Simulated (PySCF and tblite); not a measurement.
Values are calculated unless marked as measured or tabulated.
C₃H₇F, numbered as in [CH3:1][CH2:2][CH2:3][F:4]. Search: ETKDG and KDG, MMFF94s, GFN2-xTB, 90 starts; geometries at PBE0-D3(BJ)/def2-SVP. Free energies are PBE0-D3(BJ)/def2-TZVP single points with GFN2-xTB rigid-rotor and vibrational terms (modes under about 100 cm⁻¹ blended into free rotors). Symmetry numbers and mirror images are counted. Conformers within 4 kcal/mol (GFN2-xTB free energy) were kept, 7 at most. GIAO shieldings: PBE0/pcSseg-2. Shifts are against TMS (¹H), TMS (¹³C), CFCl3 (¹⁹F) at the same level. Programs: PySCF with density fitting and tblite.

Torsions listed: C1–C2–C3–F4. Of a mirror pair one member is shown.

```tsv
conformer	shape	point group	mirror pair	ΔE(DFT)	Δ(G−E) at 200 K	δ F4 (ppm)
1	60°	C1	yes	0.00	0.00	-245.4
2	179°	Cs	no	0.20	-0.03	-233.9
```

Energies in kcal/mol; the thermal term leaves out symmetry numbers and mirror images.

Q: Work out the weights at 200 K and the ¹⁹F shift of F4 under fast exchange.

A: RT = 0.397 kcal/mol. Each conformer gets RT ln(σ/g), with σ the rotational symmetry number and g = 2 for a mirror pair: 1: σ = 1, g = 2, G = 0.00 + 0.00 − 0.28 = -0.28, 0.00 above the lowest, exp(−ΔG/RT) = 1.000; 2: σ = 1, g = 1, G = 0.20 − 0.03 + 0.00 = 0.16, 0.44 above the lowest, exp(−ΔG/RT) = 0.331. The sum is 1.331, so the weights are 75.1, 24.9 %. The averaged shift is -242.5 ppm. At 298.15 K it is -242.2 ppm. At 298.15 K the leading conformer alone gives -245.4 ppm and bare DFT energies give -240.6 ppm.

Unscaled ¹⁹F shifts at such levels can be off by tens of ppm; differences between conformers or isomers are more reliable.

The run behind this (11 atoms in its input) needed 52 s of wall time on one thread of Arm Neoverse V2. The host was shared with other jobs, which can slow a run.
